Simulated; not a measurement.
Isolated molecules relaxed with PBE0-D4/def2-TZVP; ΔE leaves out vibrations. CBS: MP2 limit from def2 TZ/QZ plus the TZ coupled-cluster correction, frozen cores. This one scheme is used for every species. Functionals use def2-TZVPP. Each species was taken in one conformer, which may not be the lowest.

Consider the substitution at a C–F bond: `NC#CF` + NH₃ → `NC#CN` + H–F.

`NC#CF`:

Cartesian coordinates in Å:
```
N -0.451 1.063 0.009
C 0.178 -0.135 -0.027
C 0.792 -1.157 -0.073
F 1.448 -2.258 -0.122
H -0.813 1.309 0.919
H -1.155 1.177 -0.706
```

NH₃:

```xyz
4

N    -0.147   -0.103    0.218
H     0.851   -0.217    0.349
H    -0.387   -0.566   -0.650
H    -0.317    0.886    0.083
```

`NC#CN`:

```xyz
8

N     1.869   -0.250   -0.489
C     0.572   -0.096   -0.181
C    -0.599   -0.014    0.100
N    -1.915    0.062    0.353
H     2.125   -0.095   -1.452
H     2.537    0.132    0.161
H    -2.319   -0.701    0.873
H    -2.270    0.962    0.636
```

H–F:

```xyz
2

F    -0.236    0.392   -0.041
H     0.236   -0.392    0.041
```

```csv
level,ΔE (kJ/mol),difference from CCSD(T)/CBS
LDA (SPW92),-94.8,-3.8
r2SCAN-D4,-89.3,1.7
CAM-B3LYP-D4,-86.9,4.1
B2PLYP,-87.8,3.2
PBE-QIDH,-94.5,-3.5
BLYP,-80.4,10.6
r2SCANh,-90.3,0.7
r2SCAN0,-92.6,-1.6
LC-ωPBE,-87.6,3.4
MP2/def2-SVP,-84.2,6.8
CCSD/def2-SVP,-78.5,12.5
MP2/def2-TZVPP,-95.4,-4.4
SCS-MP2/def2-TZVPP,-87.8,3.2
CCSD(T)/def2-TZVPP,-86.4,4.6
HF/def2-QZVPP,-84.3,6.7
CCSD/CBS(def2),-91.1,-0.1
CCSD(T)/CBS,-91.0,0
```

(1) What do rigid-rotor, harmonic-oscillator terms from PBE0-D4/def2-TZVP frequencies (298.15 K, 1 bar) make of the CCSD(T)/CBS value? (Best estimate.)

Largest T1 diagnostic among the species: 0.013.

Results:

(1) Computed: ΔZPE = -0.7 kJ/mol, ΔH = -91.5 kJ/mol, ΔS = -15 J/(mol·K), ΔG = -87.1 kJ/mol.

From PBE to PBE0 (25 % exact exchange), in def2-TZVPP and without D4, ΔE moves by −4.5 kJ/mol. The D4 term adds −3.3 kJ/mol with B3LYP and −1.8 kJ/mol with PBE0; it sums over pairs of atoms, weighted by their polarisabilities, and B3LYP, whose exchange is more repulsive, gets the larger term. At CCSD(T), def2-SVP lies +13.6 kJ/mol from the extrapolated value and def2-TZVPP +4.6 kJ/mol.

B3LYP here is the variant with VWN-RPA as its local correlation; programs differ in this.

CCSD(T)/CBS has its own doubt, a few kJ/mol and more with outer-core shells, so smaller differences from it don't rank the levels.

Wall-clock times of runs on species here (2 to 8 atoms): CCSD(T)/def2-SVP single point (4 runs), 0.15 to 1.8 s each; CAM-B3LYP-D4/def2-TZVPP single point (4 runs), 0.2 to 1.8 s each; B3LYP-D4/def2-TZVPP single point (4 runs), 0.25 to 2 s each; CCSD(T)/def2-TZVPP single point (4 runs), 0.25 to 33 s each; MP2/def2-QZVPP single point (2 runs), 5.5 to 9.5 s each; PBE0-D4/def2-TZVP vibrational analysis (4 runs), 1.2 to 62 s each. They ran on 2 threads of various AMD EPYC, Arm Neoverse and Intel Xeon processors (where recorded). Some hosts were shared with other jobs. The program was a development build.
